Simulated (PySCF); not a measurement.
A molecule has these computed properties:

dipole moment (ωB97X/def2-TZVPD, PySCF; gas phase, geometry r2SCAN-D4/def2-TZVPD): 0.21 D
highest occupied level (PBE0/def2-TZVPD, PySCF; gas phase, geometry PBE-D3(BJ)/def2-TZVPD): -6.92 eV
mean static polarisability (B3LYP/def2-TZVPD, PySCF; gas phase, geometry PBE-D3(BJ)/def2-TZVPD): 36.5 bohr³
mean static polarisability (PBE/def2-TZVPD, PySCF; gas phase, geometry r2SCAN-D4/def2-TZVPD): 36.9 bohr³
orbital gap (ωB97X/def2-TZVPD, PySCF; gas phase, geometry r2SCAN-D4/def2-TZVPD): 8.24 eV
mean static polarisability (PBE0/def2-TZVPD, PySCF; gas phase, geometry r2SCAN-D4/def2-TZVPD): 36.1 bohr³
dipole moment (PBE0/def2-TZVPD, PySCF; gas phase, geometry r2SCAN-D4/def2-TZVPD): 0.17 D
orbital gap (B3LYP/def2-TZVPD, PySCF; gas phase, geometry PBE-D3(BJ)/def2-TZVPD): 3.43 eV
orbital gap (PBE/def2-TZVPD, PySCF; gas phase, geometry PBE-D3(BJ)/def2-TZVPD): 1.84 eV

Task: Which substance is it?
(A) H2Si (SMILES [SiH2])
(B) HSi+ (SMILES [SiH+])
(C) H3OSi+ (SMILES [OH+]=[SiH2])
(D) CH4Si (SMILES C[SiH])

Result: A, H2Si (SMILES [SiH2]). The others differ: CH4Si (SMILES C[SiH]) has dipole moment 1.15 D (PBE0/def2-TZVPD, PySCF; gas phase, geometry B3LYP-D3(BJ)/def2-TZVP) and dipole moment 1.15 D (ωB97X/def2-TZVPD, PySCF; gas phase, geometry B3LYP-D3(BJ)/def2-TZVP); H3OSi+ (SMILES [OH+]=[SiH2]) has orbital gap 7.41 eV (B3LYP/def2-TZVPD, PySCF; gas phase, geometry r2SCAN-D4/def2-TZVP) and mean static polarisability 23.6 bohr³ (B3LYP/def2-TZVPD, PySCF; gas phase, geometry r2SCAN-D4/def2-TZVP); HSi+ (SMILES [SiH+]) has mean static polarisability 20.7 bohr³ (PBE/def2-TZVPD, PySCF) and orbital gap 2.75 eV (PBE/def2-TZVPD, PySCF; gas phase, geometry r2SCAN-D4/def2-TZVPD).
